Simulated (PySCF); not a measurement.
Donors bound to Ga(CH3)3. Gas-phase values, no solvent. One relaxed conformer stands for each flexible species; it need not be the lowest. Strings in code marks are SMILES.

Computed with PBE-D3(BJ)/def2-TZVP // PBE0-D3(BJ)/def2-SVP run with PySCF 2.14.0. All candidates: neutral, multiplicity 1. Excitations are Tamm–Dancoff values on a coarser integration grid. The basis has no diffuse functions, so Rydberg states are missing or too high.

- T1 excitation (TDA) = 4.86 eV
- HOMO–LUMO gap = 4.91 eV
- S1 excitation (TDA) = 4.95 eV

Q: Say which member has these values.
A) `COC`
B) `c1ccncc1`
C) [Ga(CH3)3(H2O)]
D) [Ga(CH3)3(CH3OH)]

A: D, [Ga(CH3)3(CH3OH)]. The others give `COC`: 6.25 eV, 6.40 eV, 6.48 eV; `c1ccncc1`: 3.73 eV, 4.05 eV, 4.37 eV; [Ga(CH3)3(H2O)]: 4.63 eV, 4.67 eV, 4.71 eV
